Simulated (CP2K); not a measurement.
# CH5BN (SMILES B[N]C): PM6

What is the vertical ionisation energy of CH5BN at PM6? 

Program for the calculation: CP2K 2026.2.

2 further runs of the same task are left out: 2 set aside as unsound or not needed.

### 1 The molecule

The species is CH5BN (8 atoms), meant as a doublet with charge 0. As SMILES, `B[N]C`. The shape is that of a PBE0-D4/def2-TZVP optimisation.

Bond lengths: B1–N2 1.332 Å, N2–C3 1.390 Å, B1–H4 1.210 Å, B1–H5 1.203 Å, C3–H6 1.096 Å, C3–H7 1.096 Å, C3–H8 1.102 Å. Angles: B1–N2–C3 164.6°, N2–B1–H4 118.7°, N2–B1–H5 121.1°, N2–C3–H6 112.2°, N2–C3–H7 112.2°, N2–C3–H8 109.0°, H4–B1–H5 120.3°, H6–C3–H7 109.2°, H6–C3–H8 107.0°, H7–C3–H8 107.0°.

### 2 A single-point energy at PM6

The input, gas.inp:

```
&GLOBAL
  PROJECT_NAME gas
  RUN_TYPE ENERGY
  PRINT_LEVEL MEDIUM
&END GLOBAL
&FORCE_EVAL
  METHOD Quickstep
  &DFT
    MULTIPLICITY 2
    LSD T
    &QS
      METHOD PM6
      EPS_DEFAULT 1.0E-10
      &SE
        &COULOMB
          CUTOFF [angstrom] 50
          RC_RANGE [angstrom] 0
        &END COULOMB
        &EXCHANGE
          CUTOFF [angstrom] 50
          RC_RANGE [angstrom] 0
        &END EXCHANGE
      &END SE
    &END QS
    &POISSON
      PERIODIC NONE
      POISSON_SOLVER ANALYTIC
    &END POISSON
    &SCF
      SCF_GUESS ATOMIC
      EPS_SCF 1.0E-06
      MAX_SCF 50
      &OT
        MINIMIZER DIIS
        PRECONDITIONER FULL_SINGLE_INVERSE
      &END OT
      &OUTER_SCF
        EPS_SCF 1.0E-06
        MAX_SCF 10
      &END OUTER_SCF
    &END SCF
    &PRINT
      &MOMENTS
        PERIODIC F
        REFERENCE COM
        MAX_MOMENT 1
      &END MOMENTS
      &MO_CUBES
        NLUMO 1
        NHOMO -1
        WRITE_CUBE F
      &END MO_CUBES
      &HIRSHFELD OFF
      &END HIRSHFELD
    &END PRINT
  &END DFT
  &SUBSYS
    &CELL
      ABC 14.4 16 15.7
      PERIODIC NONE
    &END CELL
    &COORD
      B     -0.373900     1.096100    -0.965000
      N      0.058500     0.275600    -0.008700
      C      0.339600    -0.835900     0.776800
      H     -1.007800     0.632300    -1.885400
      H     -0.143000     2.276400    -0.921600
      H     -0.096400    -0.755000     1.778600
      H      1.416200    -1.018200     0.865300
      H     -0.101000    -1.728600     0.304400
    &END COORD
    &TOPOLOGY
      &CENTER_COORDINATES
      &END CENTER_COORDINATES
    &END TOPOLOGY
  &END SUBSYS
&END FORCE_EVAL
```

Command:

```bash
OMP_NUM_THREADS=1 cp2k.psmp gas.inp > gas.out
```

Log:

```text
CP2K| version string:                                       CP2K version 2026.2
[...]
 GLOBAL| Method name                                                        CP2K
[...]
 GLOBAL| Run type                                                         ENERGY
[...]
                             - Atoms:                                          8
[...]
                             - Spherical basis functions:                     17
[...]
 Number of electrons:                                                          9
[...]
     1 OT DIIS     0.80E-01    0.0     0.16913755       -12.0607789572 -1.21E+01
[...]
    26 OT DIIS     0.80E-01    0.0     0.00000093       -15.5906982224 -1.75E-10
  *** SCF run converged in    26 steps ***
  Core-core repulsion energy [eV]:                            794.14451519166550
  Core Hamiltonian energy [eV]:                              -656.27003144480136
  Two-electron integral energy [eV]:                        -1124.23791533915141
  Electronic energy [eV]:                                   -1218.38898911437718
  Total energy [eV]:                                         -424.24447392271162
  Atomic reference energy [eV]:                               425.41642345657198
  Heat of formation [kcal/mol]:                                27.02580042340697
[...]
 SE_DIPOLE| Moment [Debye]         -0.41921412       2.07555901      -1.29223375
 SE_DIPOLE| Derivative [a.u.]       0.00000000       0.00000000       0.00000000
 *** WARNING in qs_scf_post_se.F:140 :: Printing of MO cube files not ***
 *** implemented for Semi-Empirical method.                           ***
 ENERGY| Total FORCE_EVAL ( QS ) energy [hartree]            -15.590698222446132
[...]
```

Run time: 1.4 s. Hardware: 1 thread of Arm Neoverse V1, shared host.

### 3 The singlet cation, same level

The input, gas.inp:

```
&GLOBAL
   PROJECT_NAME gas
   RUN_TYPE ENERGY
   PRINT_LEVEL MEDIUM
&END GLOBAL
&FORCE_EVAL
   METHOD QUICKSTEP
   &DFT
      CHARGE 1
      &QS
         METHOD PM6
         EPS_DEFAULT 1.0E-10
         &SE
            &COULOMB
               CUTOFF [angstrom] 50
               RC_RANGE [angstrom] 0
            &END COULOMB
            &EXCHANGE
               CUTOFF [angstrom] 50
               RC_RANGE [angstrom] 0
            &END EXCHANGE
         &END SE
      &END QS
      &POISSON
         PERIODIC NONE
         POISSON_SOLVER ANALYTIC
      &END POISSON
      # self-consistent field
      &SCF
         SCF_GUESS ATOMIC
         EPS_SCF 1.0E-06
         MAX_SCF 50
         &OT
            MINIMIZER DIIS
            PRECONDITIONER FULL_SINGLE_INVERSE
         &END OT
         &OUTER_SCF
            EPS_SCF 1.0E-06
            MAX_SCF 10
         &END OUTER_SCF
      &END SCF
      # extra output
      &PRINT
         &MOMENTS
            PERIODIC F
            REFERENCE COM
            MAX_MOMENT 1
         &END MOMENTS
         &MO_CUBES
            NLUMO 1
            NHOMO -1
            WRITE_CUBE F
         &END MO_CUBES
         &HIRSHFELD OFF
         &END HIRSHFELD
      &END PRINT
   &END DFT
   &SUBSYS
      # vacuum box
      &CELL
         ABC 14.4 16 15.7
         PERIODIC NONE
      &END CELL
      &COORD
         B     -0.373900     1.096100    -0.965000
         N      0.058500     0.275600    -0.008700
         C      0.339600    -0.835900     0.776800
         H     -1.007800     0.632300    -1.885400
         H     -0.143000     2.276400    -0.921600
         H     -0.096400    -0.755000     1.778600
         H      1.416200    -1.018200     0.865300
         H     -0.101000    -1.728600     0.304400
      &END COORD
      &TOPOLOGY
         &CENTER_COORDINATES
         &END CENTER_COORDINATES
      &END TOPOLOGY
   &END SUBSYS
&END FORCE_EVAL
```

Command:

```bash
OMP_NUM_THREADS=1 cp2k.psmp -i gas.inp -o gas.out
```

Log:

```text
CP2K| version string:                                       CP2K version 2026.2
[...]
 GLOBAL| Method name                                                        CP2K
[...]
 GLOBAL| Run type                                                         ENERGY
[...]
                             - Atoms:                                          8
[...]
                             - Spherical basis functions:                     17
[...]
 Number of electrons:                                                         16
[...]
     1 OT DIIS     0.80E-01    0.0     0.35808277       -11.6820276152 -1.17E+01
[...]
    16 OT DIIS     0.80E-01    0.0     0.00000070       -15.2567945041 -3.62E-11
  *** SCF run converged in    16 steps ***
  Core-core repulsion energy [eV]:                            794.14451519166550
  Core Hamiltonian energy [eV]:                              -635.16306370996040
  Two-electron integral energy [eV]:                        -1148.27988630860887
  Electronic energy [eV]:                                   -1209.30300686426472
  Total energy [eV]:                                         -415.15849167259938
  Atomic reference energy [eV]:                               425.41642345657198
  Heat of formation [kcal/mol]:                               236.55354530275011
[...]
 SE_DIPOLE| Moment [Debye]          0.57720471       0.12333138       0.92554354
 SE_DIPOLE| Derivative [a.u.]       0.00000000       0.00000000       0.00000000
 *** WARNING in qs_scf_post_se.F:140 :: Printing of MO cube files not ***
 *** implemented for Semi-Empirical method.                           ***
 ENERGY| Total FORCE_EVAL ( QS ) energy [hartree]            -15.256794504134390
[...]
```

Run time: 0.77 s. Hardware: 1 thread of Arm Neoverse V1, shared host.

### 4 Results

Level: PM6.

| quantity | value |
| --- | --- |
| doublet CH5BN: total energy | -15.59070 Eh |
| doublet CH5BN: dipole moment | 2.48 D |
| doublet CH5BN: heat of formation | 27.0 kcal/mol |
| singlet cation: total energy | -15.25679 Eh |
| singlet cation: heat of formation | 236.6 kcal/mol |
| vertical ionisation energy (to the singlet cation) | 9.086 eV |

Removing an electron at fixed nuclei costs 9.09 eV (210 kcal/mol). Only the singlet of the ionised species was computed; a triplet could lie lower.
